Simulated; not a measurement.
Geometry (Å), basis def2-SVP:
```xyz
7

C      1.31060     0.01504     0.00000
C      0.00000     0.00000     0.00000
C     -1.31060    -0.01504     0.00000
H      1.87751    -0.40570    -0.83203
H      1.86770     0.44868     0.83204
H     -1.87663     0.32924    -0.86705
H     -1.86858    -0.37222     0.86704
```

Output of a run of the program:

```
Functional definition: PBE0
integrals: 0.01 GiB planned
706 factors; their error is unknown
mean field: 0.17 GiB planned
mean field evaluation 1: about -3153.3888 eV, gradient 3.0e1 eV
mean field evaluation 2: about -3155.3724 eV, gradient 2.4e1 eV
mean field evaluation 4: about -3158.5187 eV, gradient 1.2e0 eV
mean field evaluation 8: about -3158.5239 eV, gradient 1.2e-1 eV
mean field evaluation 16: about -3158.5241 eV, gradient 3.7e-5 eV
mean field -3158.52407584 eV, -116.0736188627 hartree, gradient 3.7e-5 eV, S^2 0.764944; 0 other end points of the search recorded, 0 dependent functions left out
reference -3158.52409324 eV, -116.0736195020 hartree; 11, 10 occupied and 51, 52 virtual orbitals, 706 factors
Total energy: -3158.52409324 eV, -116.0736195020 hartree
```

Q: Write an input that produces this run.

A: This is not unique; one that fits is 
Input:
```yaml
crystal:
  periodic: [false, false, false]
  atoms:
    - {symbol: C, position_ang: [1.31060113, 0.01504024, 0.00000187]}
    - {symbol: C, position_ang: [0.00000000, -0.00000000, -0.00000000]}
    - {symbol: C, position_ang: [-1.31060113, -0.01504024, -0.00000187]}
    - {symbol: H, position_ang: [1.87750632, -0.40569906, -0.83203234]}
    - {symbol: H, position_ang: [1.86769925, 0.44867841, 0.83203769]}
    - {symbol: H, position_ang: [-1.87662651, 0.32924458, -0.86704697]}
    - {symbol: H, position_ang: [-1.86857905, -0.37222393, 0.86704163]}
basis:
  gaussian:
    orbitals: def2-SVP
hamiltonian:
  xc: {name: PBE0}
total_charge: 1
magnetization: {spin_polarized: true, initial_magnetization: 1}
```
